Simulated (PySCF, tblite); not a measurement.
# C₂H₂O: bond homolysis, part 2 of 4

tblite 0.8.0 and PySCF 2.14.0. Atoms count from 0. Earlier steps stand in the parts before.

## Step 15: Harmonic vibrations (C₂HO radical, C#C[O]): PBE0-D3(BJ)/def2-SVP

The job: settings as JSON, then the geometry in Å.

```
{"job": {"xc": "PBE0", "basis": "def2-SVP", "d3": "d3bj", "grid": 2, "kind": "hessian"}, "charge": 0, "multiplicity": 2}
C      1.082177     0.051696    -0.293466
C     -0.173437    -0.046932    -0.143116
O     -1.341878    -0.138918    -0.003405
H      2.144534     0.133847    -0.419946
```

The program printed:

```text
coarse grid: 3880 points
cycle   1  E = -151.5333696511  dE =  4.596e-01  |g| = 4.190e-01  |ddm| = 1.727e+00
cycle   2  E = -151.1522615001  dE =  3.811e-01  |g| = 1.049e+00  |ddm| = 1.135e+00
cycle   3  E = -151.6045005290  dE = -4.522e-01  |g| = 8.257e-02  |ddm| = 8.612e-01
cycle   4  E = -151.6067961017  dE = -2.296e-03  |g| = 5.668e-02  |ddm| = 1.128e-01
cycle   5  E = -151.6085765614  dE = -1.780e-03  |g| = 1.294e-02  |ddm| = 5.710e-02
cycle   6  E = -151.6087119864  dE = -1.354e-04  |g| = 4.888e-03  |ddm| = 1.603e-02
cycle   7  E = -151.6087532198  dE = -4.123e-05  |g| = 1.606e-03  |ddm| = 1.184e-02
cycle   8  E = -151.6087583578  dE = -5.138e-06  |g| = 3.897e-04  |ddm| = 4.688e-03
final grid: 39000 points
cycle   9  E = -151.6378256992  dE =  1.808e-06  |g| = 5.969e-03  |ddm| = 1.285e-02
cycle  10  E = -151.6377690424  dE =  5.666e-05  |g| = 1.327e-02  |ddm| = 1.297e-02
cycle  11  E = -151.6378398570  dE = -7.081e-05  |g| = 7.352e-04  |ddm| = 9.649e-03
cycle  12  E = -151.6378401680  dE = -3.111e-07  |g| = 1.486e-04  |ddm| = 7.485e-04
cycle  13  E = -151.6378402040  dE = -3.594e-08  |g| = 9.431e-05  |ddm| = 2.893e-04
cycle  14  E = -151.6378402173  dE = -1.339e-08  |g| = 4.183e-05  |ddm| = 2.121e-04
cycle  15  E = -151.6378402194  dE = -2.101e-09  |g| = 5.679e-06  |ddm| = 1.036e-04
cycle  16  E = -151.6378402195  dE = -4.502e-11  |g| = 1.411e-06  |ddm| = 1.251e-05
converged SCF energy = -151.6378402195

mode    cm-1
  1    -203.1
  2     462.8
  3     542.0
  4     573.3
  5    1338.0
  6    2165.9
  7    3487.9
ZPE 52.475  H(298)-E 64.272  G(298)-E -6.885 kJ/mol  S 238.66 J/(mol K)
```

It took 12 s on 1 thread of Arm Neoverse V1, shared host; peak memory 0.64 GiB.

Zero-point energy 52.48 kJ/mol (xTB gave 50.91). The log holds an imaginary mode, so this geometry is no minimum and the value is not that of one.

## Step 16: Relaxing the molecule at PBE0-D3(BJ)/def2-SVP

This step treats C2HO radical, labelled `C#C[O]` (the label fixes atoms and charge, not where charge and spin sit).

The job: settings as JSON, then the geometry in Å.

```
{"job": {"xc": "PBE0", "basis": "def2-SVP", "d3": "d3bj", "grid": 1, "kind": "geom"}, "charge": 0, "multiplicity": 2}
C      1.080222     0.076643    -0.293565
C     -0.172299    -0.061213    -0.143060
O     -1.341997    -0.137497    -0.003410
H      2.156141    -0.015702    -0.419344
```

The program printed:

```text
step   0  E = -151.63778500  max force = 0.012129
step   1  E = -151.61705506  max force = 0.126351
step   2  E = -151.63680684  max force = 0.036785
step   3  E = -151.63773289  max force = 0.009238
step   4  E = -151.63782709  max force = 0.000852
step   5  E = -151.63782827  max force = 0.000134
optimisation converged
```

Wall time 4.2 s (1 thread of Arm Neoverse V1, shared host).

The steps of the relaxation: (the energy doesn't fall at every step)

```
step  energy from step 0 (eV)  largest force component (eV/Å)
   0                   0.0000                          0.6237
   1                   0.5641                          6.4972
   2                   0.0266                          1.8916
   3                   0.0014                          0.4750
   4                  -0.0011                          0.0438
   5                  -0.0012                          0.0069
```

Close pairs (by a distance rule), those that changed most:

```
 bond  before (Å)  after (Å)  change (Å)
C0–H3       1.087      1.073      -0.014
C0–C1       1.269      1.268      -0.001
C1–O2       1.180      1.180      -0.000
```

The final coordinates are the input of the step that follows.

```
                         at the end point           value
  point group (found at 0.08 Å tolerance)           Cinfv
rotational constants (GHz, main isotopes)  10.737, 10.737
                        dipole moment (D)            1.98
                                     ⟨S²⟩           0.762
```

## Step 17: Harmonic vibrations (C₂HO radical, C#C[O]): PBE0-D3(BJ)/def2-SVP

The job: settings as JSON, then the geometry in Å.

```
{"job": {"xc": "PBE0", "basis": "def2-SVP", "d3": "d3bj", "grid": 2, "kind": "hessian"}, "charge": 0, "multiplicity": 2}
C      1.076953     0.080878    -0.293289
C     -0.165597    -0.125493    -0.143097
O     -1.323360    -0.307205    -0.003572
H      2.134088     0.213984    -0.419396
```

The program printed:

```text
coarse grid: 3880 points
cycle   1  E = -151.5334286317  dE =  4.599e-01  |g| = 4.191e-01  |ddm| = 1.726e+00
cycle   2  E = -151.1524260462  dE =  3.810e-01  |g| = 1.049e+00  |ddm| = 1.134e+00
cycle   3  E = -151.6045709274  dE = -4.521e-01  |g| = 8.269e-02  |ddm| = 8.604e-01
cycle   4  E = -151.6068751734  dE = -2.304e-03  |g| = 5.672e-02  |ddm| = 1.130e-01
cycle   5  E = -151.6086584291  dE = -1.783e-03  |g| = 1.293e-02  |ddm| = 5.725e-02
cycle   6  E = -151.6087937728  dE = -1.353e-04  |g| = 4.886e-03  |ddm| = 1.606e-02
cycle   7  E = -151.6088349849  dE = -4.121e-05  |g| = 1.605e-03  |ddm| = 1.184e-02
cycle   8  E = -151.6088401202  dE = -5.135e-06  |g| = 3.896e-04  |ddm| = 4.688e-03
final grid: 39000 points
cycle   9  E = -151.6378302581  dE =  7.998e-07  |g| = 5.723e-03  |ddm| = 1.286e-02
cycle  10  E = -151.6377783309  dE =  5.193e-05  |g| = 1.271e-02  |ddm| = 1.244e-02
cycle  11  E = -151.6378432712  dE = -6.494e-05  |g| = 7.112e-04  |ddm| = 9.240e-03
cycle  12  E = -151.6378435617  dE = -2.905e-07  |g| = 1.456e-04  |ddm| = 7.350e-04
cycle  13  E = -151.6378435943  dE = -3.252e-08  |g| = 9.057e-05  |ddm| = 2.745e-04
cycle  14  E = -151.6378436066  dE = -1.232e-08  |g| = 4.120e-05  |ddm| = 2.006e-04
cycle  15  E = -151.6378436087  dE = -2.080e-09  |g| = 5.506e-06  |ddm| = 1.030e-04
cycle  16  E = -151.6378436087  dE = -4.869e-11  |g| = 1.424e-06  |ddm| = 1.317e-05
converged SCF energy = -151.6378436087

mode    cm-1
  1    -207.1
  2     383.3
  3     521.9
  4     573.0
  5    1338.2
  6    2168.2
  7    3488.9
ZPE 51.921  H(298)-E 63.930  G(298)-E -7.576 kJ/mol  S 239.83 J/(mol K)
```

Run time: 12 s. Hardware: 1 thread of Arm Neoverse V1, shared host; peak memory 0.64 GiB.

Zero-point energy 51.92 kJ/mol (xTB gave 50.91). The log holds an imaginary mode, so this geometry is no minimum and the value is not that of one.

## Step 18: Single point (C2HO radical, C#C[O]): M06-2X/def2-TZVP

Geometry: PBE0-D3(BJ)/def2-SVP.

The job: settings as JSON, then the geometry in Å.

```
{"job": {"kind": "sp", "xc": "M06-2X", "basis": "def2-TZVP", "grid": 3}, "charge": 0, "multiplicity": 2}
C      1.076953     0.080878    -0.293289
C     -0.165597    -0.125493    -0.143097
O     -1.323360    -0.307205    -0.003572
H      2.134088     0.213984    -0.419396
```

The program printed:

```text
coarse grid: 18016 points
cycle   1  E = -151.8432028103  dE =  5.307e-01  |g| = 4.173e-01  |ddm| = 1.517e+00
cycle   2  E = -151.6911854599  dE =  1.520e-01  |g| = 7.808e-01  |ddm| = 8.997e-01
cycle   3  E = -151.9186822423  dE = -2.275e-01  |g| = 4.802e-02  |ddm| = 6.548e-01
cycle   4  E = -151.9196211391  dE = -9.389e-04  |g| = 3.393e-02  |ddm| = 5.218e-02
cycle   5  E = -151.9203019618  dE = -6.808e-04  |g| = 1.044e-02  |ddm| = 3.349e-02
cycle   6  E = -151.9204303294  dE = -1.284e-04  |g| = 4.027e-03  |ddm| = 1.530e-02
cycle   7  E = -151.9204703755  dE = -4.005e-05  |g| = 1.496e-03  |ddm| = 1.227e-02
cycle   8  E = -151.9204748737  dE = -4.498e-06  |g| = 5.000e-04  |ddm| = 3.574e-03
final grid: 52128 points
cycle   9  E = -151.9209188221  dE = -3.520e-06  |g| = 5.599e-04  |ddm| = 9.017e-03
cycle  10  E = -151.9209189357  dE = -1.137e-07  |g| = 6.765e-04  |ddm| = 9.713e-04
cycle  11  E = -151.9209191150  dE = -1.793e-07  |g| = 1.603e-04  |ddm| = 5.471e-04
cycle  12  E = -151.9209191596  dE = -4.458e-08  |g| = 8.380e-05  |ddm| = 2.736e-04
cycle  13  E = -151.9209191705  dE = -1.089e-08  |g| = 4.606e-05  |ddm| = 1.586e-04
cycle  14  E = -151.9209191740  dE = -3.504e-09  |g| = 1.610e-05  |ddm| = 9.795e-05
converged SCF energy = -151.9209191740
```

Wall time 4.7 s (1 thread of Arm Neoverse V1, shared host).

## Step 19: Relaxing the molecule with GFN2-xTB

This step treats C₂HO radical, labelled `[C]#CO` (the label fixes atoms and charge, not where charge and spin sit).

The job: settings as JSON, then the geometry in Å.

```
{"job": {"kind": "relax", "xc": "GFN2-xTB", "basis": "xTB"}, "charge": 0, "multiplicity": 2}
C      1.095100     0.039600    -0.280000
C     -0.128600    -0.027500    -0.143800
O     -1.392400    -0.144400    -0.005100
H     -1.675300     0.030300     0.888400
```

The program printed:

```text
step      E/eV     max force
  0    -235.25813    1.584
  1    -235.29830    0.693
  2    -235.30994    1.270
  3    -235.37622    2.609
  4    -235.36722    1.159
  5    -235.41803    0.738
  6    -235.42134    0.289
  7    -235.42251    0.105
  8    -235.42300    0.125
  9    -235.42340    0.094
 10    -235.42346    0.039
 11    -235.42347    0.006
```

Step by step: (the energy doesn't fall at every step)

```
step  energy from step 0 (eV)  largest force (eV/Å)
   0                   0.0000                1.5836
   1                  -0.0402                0.6925
   2                  -0.0518                1.2703
   3                  -0.1181                2.6092
   4                  -0.1091                1.1592
   5                  -0.1599                0.7382
   6                  -0.1632                0.2894
   7                  -0.1644                0.1051
   8                  -0.1649                0.1249
   9                  -0.1653                0.0944
  10                  -0.1653                0.0392
  11                  -0.1653                0.0062
```

Close pairs (by a distance rule), those that changed most:

```
 bond  before (Å)  after (Å)  change (Å)
C1–O2       1.277      1.298      +0.022
O2–H3       0.953      0.968      +0.014
C0–C1       1.233      1.226      -0.007
```

The end geometry stands in the next job.

## Step 20: Infrared spectrum with GFN2-xTB

The job: settings as JSON, then the geometry in Å.

```
{"job": {"kind": "ir", "xc": "GFN2-xTB", "basis": "xTB"}, "charge": 0, "multiplicity": 2}
C      1.082243    -0.037046    -0.244229
C     -0.134254     0.111904    -0.203948
O     -1.373972    -0.209536     0.010175
H     -1.675233     0.032669     0.897458
```

The program printed:

```text
mode    cm-1     km/mol
  1     409.4     82.70
  2     450.6     11.91
  3    1108.8    236.55
  4    1126.7     50.87
  5    1914.4   1247.51
  6    3425.6     42.76
ZPE 50.455  H(298)-E 61.975  G(298)-E -12.518 kJ/mol  S 249.85 J/(mol K)
```

Which atoms move in the most intense modes:

```
cm⁻¹  km/mol                      atoms
 409    82.7  H3 45 %, C1 37 %, C0 13 %
 451    11.9  C1 61 %, C0 22 %, O2 17 %
1109   236.6                    H3 86 %
1127    50.9  O2 54 %, C0 31 %, C1 15 %
1914  1247.5           C1 62 %, C0 34 %
3426    42.8                    H3 94 %
```

## Step 21: Optimising the geometry at PBE0-D3(BJ)/def2-SVP

This step treats C₂HO radical, labelled `[C]#CO` (the label fixes atoms and charge, not where charge and spin sit).

The job: settings as JSON, then the geometry in Å.

```
{"job": {"xc": "PBE0", "basis": "def2-SVP", "d3": "d3bj", "grid": 1, "kind": "geom"}, "charge": 0, "multiplicity": 2}
C      1.082243    -0.037046    -0.244229
C     -0.134254     0.111904    -0.203948
O     -1.373972    -0.209536     0.010175
H     -1.675233     0.032669     0.897458
```

The program printed:

```text
step   0  E = -151.53954245  max force = 0.091208
step   1  E = -151.54417790  max force = 0.012424
step   2  E = -151.54520601  max force = 0.010558
step   3  E = -151.54531486  max force = 0.004463
step   4  E = -151.54542380  max force = 0.002119
step   5  E = -151.54550954  max force = 0.004828
step   6  E = -151.54552585  max force = 0.001473
step   7  E = -151.54552894  max force = 0.000363
optimisation converged
```

It took 6.7 s on 1 thread of Arm Neoverse V1, shared host.

Relaxation path:

```
step  energy from step 0 (eV)  largest force component (eV/Å)
   0                   0.0000                          4.6901
   1                  -0.1261                          0.6389
   2                  -0.1541                          0.5429
   3                  -0.1571                          0.2295
   4                  -0.1600                          0.1090
   5                  -0.1624                          0.2483
   6                  -0.1628                          0.0757
   7                  -0.1629                          0.0187
```

Close pairs (by a distance rule), those that changed most:

```
 bond  before (Å)  after (Å)  change (Å)
C0–C1       1.226      1.286      +0.059
C1–O2       1.298      1.279      -0.020
O2–H3       0.968      0.973      +0.005
```

The next job starts from the end point, and lists it.

```
                         at the end point                  value
rotational constants (GHz, main isotopes)  585.3, 10.667, 10.525
                        dipole moment (D)                   4.40
                                     ⟨S²⟩                  0.760
```

## Step 22: Harmonic vibrations (C2HO radical, [C]#CO): PBE0-D3(BJ)/def2-SVP

The job: settings as JSON, then the geometry in Å.

```
{"job": {"xc": "PBE0", "basis": "def2-SVP", "d3": "d3bj", "grid": 2, "kind": "hessian"}, "charge": 0, "multiplicity": 2}
C      1.180617    -0.024458     0.220941
C     -0.087006     0.135402     0.077501
O     -1.323931     0.140821    -0.246072
H     -1.856432    -0.345784     0.406942
```

The program printed:

```text
coarse grid: 3880 points
cycle   1  E = -151.4685429112  dE =  4.218e-01  |g| = 3.124e-01  |ddm| = 1.670e+00
cycle   2  E = -151.4101294830  dE =  5.841e-02  |g| = 4.648e-01  |ddm| = 1.057e+00
cycle   3  E = -151.5140949248  dE = -1.040e-01  |g| = 7.649e-02  |ddm| = 5.981e-01
cycle   4  E = -151.5163913762  dE = -2.296e-03  |g| = 4.038e-02  |ddm| = 1.010e-01
cycle   5  E = -151.5171519996  dE = -7.606e-04  |g| = 8.547e-03  |ddm| = 4.579e-02
cycle   6  E = -151.5172477278  dE = -9.573e-05  |g| = 3.807e-03  |ddm| = 2.000e-02
cycle   7  E = -151.5173109493  dE = -6.322e-05  |g| = 2.680e-03  |ddm| = 1.839e-02
cycle   8  E = -151.5173892608  dE = -7.831e-05  |g| = 1.781e-03  |ddm| = 3.202e-02
cycle   9  E = -151.5174310852  dE = -4.182e-05  |g| = 9.006e-04  |ddm| = 3.277e-02
cycle  10  E = -151.5174410733  dE = -9.988e-06  |g| = 3.168e-04  |ddm| = 2.130e-02
final grid: 39000 points
cycle  11  E = -151.5455232486  dE = -5.403e-06  |g| = 3.646e-03  |ddm| = 8.434e-03
cycle  12  E = -151.5455128748  dE =  1.037e-05  |g| = 6.215e-03  |ddm| = 7.539e-03
cycle  13  E = -151.5455286577  dE = -1.578e-05  |g| = 6.252e-04  |ddm| = 4.905e-03
cycle  14  E = -151.5455288502  dE = -1.925e-07  |g| = 1.797e-04  |ddm| = 7.873e-04
cycle  15  E = -151.5455288710  dE = -2.088e-08  |g| = 4.868e-05  |ddm| = 3.166e-04
cycle  16  E = -151.5455288757  dE = -4.639e-09  |g| = 2.080e-05  |ddm| = 1.778e-04
cycle  17  E = -151.5455288776  dE = -1.879e-09  |g| = 1.024e-05  |ddm| = 1.234e-04
cycle  18  E = -151.5455288783  dE = -7.337e-10  |g| = 6.477e-06  |ddm| = 8.418e-05
cycle  19  E = -151.5455288788  dE = -5.045e-10  |g| = 3.863e-06  |ddm| = 9.978e-05
cycle  20  E = -151.5455288790  dE = -1.779e-10  |g| = 1.850e-06  |ddm| = 6.759e-05
cycle  21  E = -151.5455288790  dE = -4.161e-11  |g| = 1.053e-06  |ddm| = 3.147e-05
converged SCF energy = -151.5455288790

mode    cm-1
  1     286.9
  2     349.6
  3    1120.2
  4    1233.7
  5    2002.2
  6    3729.6
ZPE 52.170  H(298)-E 64.283  G(298)-E -11.011 kJ/mol  S 252.54 J/(mol K)
```

Wall time 12 s (1 thread of Arm Neoverse V1, shared host); peak memory 0.67 GiB.

Zero-point energy 52.17 kJ/mol (xTB gave 50.45).

## Step 23: Single point (C2HO radical, [C]#CO): M06-2X/def2-TZVP

Geometry: PBE0-D3(BJ)/def2-SVP.

The job: settings as JSON, then the geometry in Å.

```
{"job": {"kind": "sp", "xc": "M06-2X", "basis": "def2-TZVP", "grid": 3}, "charge": 0, "multiplicity": 2}
C      1.180617    -0.024458     0.220941
C     -0.087006     0.135402     0.077501
O     -1.323931     0.140821    -0.246072
H     -1.856432    -0.345784     0.406942
```

The program printed:

```text
coarse grid: 18016 points
cycle   1  E = -151.7887052965  dE =  4.678e-01  |g| = 3.057e-01  |ddm| = 1.270e+00
cycle   2  E = -151.7812252586  dE =  7.480e-03  |g| = 3.539e-01  |ddm| = 5.435e-01
cycle   3  E = -151.8349950387  dE = -5.377e-02  |g| = 4.358e-02  |ddm| = 2.520e-01
cycle   4  E = -151.8358233529  dE = -8.283e-04  |g| = 2.511e-02  |ddm| = 5.205e-02
cycle   5  E = -151.8361060272  dE = -2.827e-04  |g| = 7.877e-03  |ddm| = 2.611e-02
cycle   6  E = -151.8361573118  dE = -5.128e-05  |g| = 2.438e-03  |ddm| = 1.061e-02
cycle   7  E = -151.8361738791  dE = -1.657e-05  |g| = 1.454e-03  |ddm| = 6.156e-03
cycle   8  E = -151.8361862549  dE = -1.238e-05  |g| = 1.104e-03  |ddm| = 5.341e-03
cycle   9  E = -151.8361985183  dE = -1.226e-05  |g| = 8.101e-04  |ddm| = 6.815e-03
cycle  10  E = -151.8362090326  dE = -1.051e-05  |g| = 5.086e-04  |ddm| = 8.890e-03
cycle  11  E = -151.8362136761  dE = -4.644e-06  |g| = 1.762e-04  |ddm| = 8.451e-03
final grid: 52128 points
cycle  12  E = -151.8364743035  dE = -4.353e-06  |g| = 7.007e-04  |ddm| = 6.641e-03
cycle  13  E = -151.8364745576  dE = -2.541e-07  |g| = 6.193e-04  |ddm| = 1.036e-03
cycle  14  E = -151.8364747372  dE = -1.796e-07  |g| = 1.955e-04  |ddm| = 4.118e-04
cycle  15  E = -151.8364748270  dE = -8.974e-08  |g| = 1.042e-04  |ddm| = 4.496e-04
cycle  16  E = -151.8364748715  dE = -4.452e-08  |g| = 9.121e-05  |ddm| = 2.790e-04
cycle  17  E = -151.8364749202  dE = -4.867e-08  |g| = 7.243e-05  |ddm| = 3.540e-04
cycle  18  E = -151.8364749856  dE = -6.543e-08  |g| = 4.751e-05  |ddm| = 6.284e-04
cycle  19  E = -151.8364750285  dE = -4.286e-08  |g| = 2.016e-05  |ddm| = 7.760e-04
cycle  20  E = -151.8364750331  dE = -4.634e-09  |g| = 5.743e-06  |ddm| = 2.768e-04
converged SCF energy = -151.8364750331
```

Run time: 6.7 s. Hardware: 1 thread of Arm Neoverse V1, shared host.

## Step 24: Bond homolysis: M06-2X/def2-TZVP

This step combines the energies above: geometries from PBE0-D3(BJ)/def2-SVP, zero-point and thermal terms from PBE0-D3(BJ)/def2-SVP.

The job: settings as JSON, then the geometry in Å.

```
{"job": {"kind": "bd", "cap": 8, "geom": {"xc": "PBE0", "basis": "def2-SVP", "d3": "d3bj", "grid": 1}, "hess": 1, "level": {"xc": "M06-2X", "basis": "def2-TZVP", "grid": 3}}, "charge": 0, "multiplicity": 1}
C      1.078890     0.045718    -0.274678
C     -0.117868    -0.036165    -0.120801
O     -1.409852    -0.136826    -0.008328
H      2.139882     0.117258    -0.410497
H     -1.672853     0.015718     0.908971
```

Output (the driver's rows laid out field by field):

```text
homolysis bond by bond, M06-2X/def2-TZVP // PBE0-D3(BJ)/def2-SVP

row 1
  atoms                   1 2
  elements                C O
  length                  1.3008
  fragments               formula C2H, charge 0, multiplicity 2, smiles [C]#C, kept yes, pieces 1, point_group Cinfv, largest_spin C 1.187; formula HO, charge 0, multiplicity 2, smiles [OH], kept yes, pieces 1, point_group Cinfv, largest_spin O 1.029
  electronic              542.29
  zero_kelvin             519.82
  enthalpy                525.99
  free_energy             482.28

row 2
  atoms                   2 4
  elements                O H
  length                  0.9664
  fragments               formula C2HO, charge 0, multiplicity 2, smiles C#C[O], kept yes, pieces 1, point_group Cinfv, faults imaginary_mode, largest_spin C 0.745; formula H, charge 0, multiplicity 2, smiles [H], kept yes, pieces 1
  electronic              331.9
  zero_kelvin             299.04
  enthalpy                305.04
  free_energy             272.81

row 3
  atoms                   0 3
  elements                C H
  length                  1.072
  fragments               formula C2HO, charge 0, multiplicity 2, smiles [C]#CO, kept yes, pieces 1, point_group C1, largest_spin C 0.51; formula H, charge 0, multiplicity 2, smiles [H], kept yes, pieces 1
  electronic              553.61
  zero_kelvin             520.99
  enthalpy                527.1
  free_energy             491.08
```

Run time: 86 s. Hardware: 1 thread of Arm Neoverse V1, shared host.

Some single points behind these values are not shown above.

Dissociation energies (kJ/mol, gas phase, 298 K for the thermal columns):

```
 bond     fragments  electronic  enthalpy  free energy
C1–O2  [C]#C + [OH]       542.3     526.0        482.3
O2–H4  C#C[O] + [H]       331.9     305.0        272.8
C0–H3  [C]#CO + [H]       553.6     527.1        491.1
```

The driver flags rows whose values are rough: an imaginary mode (O2–H4).

## Step 25: Single point (C2H2O): wavefunction

Geometry: PBE0-D3(BJ)/def2-SVP.

The job: settings as JSON, then the geometry in Å.

```
{"job": {"kind": "sp", "xc": "CCSD(T)", "basis": "ma-def2-TZVP", "grid": 2}, "charge": 0, "multiplicity": 1}
C      1.078890     0.045718    -0.274678
C     -0.117868    -0.036165    -0.120801
O     -1.409852    -0.136826    -0.008328
H      2.139882     0.117258    -0.410497
H     -1.672853     0.015718     0.908971
```

With the program's defaults for keys left out, this is: wavefunction single point, frozen core, gas phase.

The program printed:

```text
final grid: 44368 points
cycle   1  E = -151.6855736849  dE =  5.738e-01  |g| = 4.263e-01  |ddm| = 2.039e+00
cycle   2  E = -151.7241600767  dE = -3.859e-02  |g| = 1.811e-01  |ddm| = 5.347e-01
cycle   3  E = -151.7305492506  dE = -6.389e-03  |g| = 5.902e-02  |ddm| = 2.064e-01
cycle   4  E = -151.7315164447  dE = -9.672e-04  |g| = 1.642e-02  |ddm| = 6.136e-02
cycle   5  E = -151.7315919601  dE = -7.552e-05  |g| = 5.561e-03  |ddm| = 1.972e-02
cycle   6  E = -151.7316026061  dE = -1.065e-05  |g| = 2.073e-03  |ddm| = 7.926e-03
cycle   7  E = -151.7316061896  dE = -3.583e-06  |g| = 8.088e-04  |ddm| = 4.766e-03
cycle   8  E = -151.7316072983  dE = -1.109e-06  |g| = 3.219e-04  |ddm| = 2.186e-03
cycle   9  E = -151.7316074850  dE = -1.867e-07  |g| = 9.156e-05  |ddm| = 1.059e-03
cycle  10  E = -151.7316074958  dE = -1.080e-08  |g| = 1.592e-05  |ddm| = 2.704e-04
cycle  11  E = -151.7316074960  dE = -1.859e-10  |g| = 4.013e-06  |ddm| = 4.750e-05
converged SCF energy = -151.7316074960
E(HF, exact integrals) = -151.7316635940
E(MP2) = -152.2674083736
E(CCSD) = -152.2770616028
E(CCSD(T)) = -152.3020119099
T1 diagnostic = 0.0134
```

Run time: 47 s. Hardware: 1 thread of Arm Neoverse V1, shared host; peak memory 1.1 GiB.

(Continued in part 3 of 4.)
